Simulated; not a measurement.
Geometry (Å), basis def2-TZVPD:
```xyz
6

N     -0.70823    -0.18710     0.11672
N      0.71210     0.18389     0.09653
H     -1.19362     0.72119     0.13233
H     -0.93190    -0.56014    -0.83815
H      1.19724    -0.72419     0.06718
H      0.90119     0.58562    -0.85416
```

Output of a run of the program:

```
WARN dft: RAYON_NUM_THREADS=1 ignored (pool sized by the plan → 1); use --threads N
Functional definition: wB97X
integrals: 0.03 GiB planned
562 factors; their error is unknown
integrals: 0.06 GiB planned
222 factors; integrals over basis functions are off by at most 5.0e-6 eV
mean field: 0.36 GiB planned
mean field evaluation 1: about -3040.9832 eV, gradient 4.1e1 eV
mean field evaluation 2: about -3041.8253 eV, gradient 3.7e1 eV
mean field evaluation 4: about -3044.3898 eV, gradient 4.9e-1 eV
mean field evaluation 8: about -3044.3811 eV, gradient 1.1e-2 eV
mean field evaluation 16: about -3044.3811 eV, gradient 2.3e-5 eV
mean field -3044.38114652 eV, -111.8789435791 hartree, gradient 2.3e-5 eV, S^2 0.000000; 0 other end points of the search recorded, 0 dependent functions left out
reference -3044.38111907 eV, -111.8789425703 hartree; 9, 9 occupied and 101, 101 virtual orbitals, 562 factors
Total energy: -3044.38111907 eV, -111.8789425703 hartree
```

Task: Write an input that produces this run.

Result: Several could match; the one computed here: 
Input:
```yaml
crystal:
  periodic: [false, false, false]
  atoms:
    - {symbol: N, position_ang: [-0.70823477, -0.18709635, 0.11672179]}
    - {symbol: N, position_ang: [0.71210439, 0.18388561, 0.09653458]}
    - {symbol: H, position_ang: [-1.19362201, 0.72118653, 0.13232948]}
    - {symbol: H, position_ang: [-0.93189638, -0.56013873, -0.83814858]}
    - {symbol: H, position_ang: [1.19724228, -0.72419038, 0.06718493]}
    - {symbol: H, position_ang: [0.90118873, 0.58561782, -0.85416037]}
basis:
  gaussian:
    orbitals: def2-TZVPD
hamiltonian:
  xc: {name: wB97X}
```
